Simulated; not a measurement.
C5H12N, a doped cluster cut from the lattice of diamond (N on a surface site) was relaxed with r2SCAN-D4 (def2-SVP) in these states: charge +1 singlet, neutral doublet. The geometries follow in no particular order.

A:

```xyz
18

C     0.434   -1.270   -0.623
C    -0.009    1.201   -0.851
C     0.267    0.173    1.437
C     0.015   -1.204    0.847
N    -0.432    1.225    0.602
C    -0.261   -0.177   -1.437
H     0.194   -2.260   -1.038
H     1.530   -1.155   -0.703
H    -0.567    1.997   -1.365
H     1.061    1.462   -0.857
H    -0.105    0.276    2.467
H     1.336    0.438    1.420
H    -1.056   -1.461    0.956
H     0.566   -1.937    1.455
H    -1.449    1.068    0.654
H    -0.269    2.159    1.002
H    -1.349   -0.365   -1.486
H     0.093   -0.169   -2.480
```

B:

```xyz
18

C    -0.8409    1.1409   -0.0337
C     1.1406   -0.1963    1.0163
C    -0.0210   -0.2093   -2.0454
C    -1.1660    0.1212   -1.1529
N     0.8699   -1.5778    0.6285
C    -0.1584    0.5874    1.2201
H    -1.7812    1.6262    0.2843
H    -0.2167    1.9481   -0.4612
H     1.7539   -0.1096    1.9409
H     1.7310    0.2784    0.2111
H     0.5636   -1.1176   -1.8889
H     0.3186    0.5185   -2.7907
H    -1.5615   -0.7992   -0.6900
H    -1.9836    0.5554   -1.7598
H     0.4277   -2.0685    1.4072
H     1.7446   -2.0712    0.4492
H    -0.8675   -0.0628    1.7687
H     0.0471    1.4363    1.8961
```

Question: Judge from the bond lengths which geometry belongs to which state (an estimate).

Answer: A is the charge +1 singlet (C2–N5 1.514 Å, C3–C4 1.519 Å, C1–C4 1.530 Å); B is the neutral doublet (C2–N5 1.460 Å, C3–C4 1.489 Å, C1–C4 1.549 Å).

Run times: of two timed runs behind this (r2SCAN-D4/def2-SVP relaxation; inputs of 18 atoms), the shorter took 15 s of wall time and the longer 43 s, on 4 threads of Intel Xeon 6975P-C. Launch command: `dft run in.yaml --threads 4 --pin off --events-out ev --progress --plain --max-ram 8704MiB`. The hosts were shared with other jobs. The program was a development build.
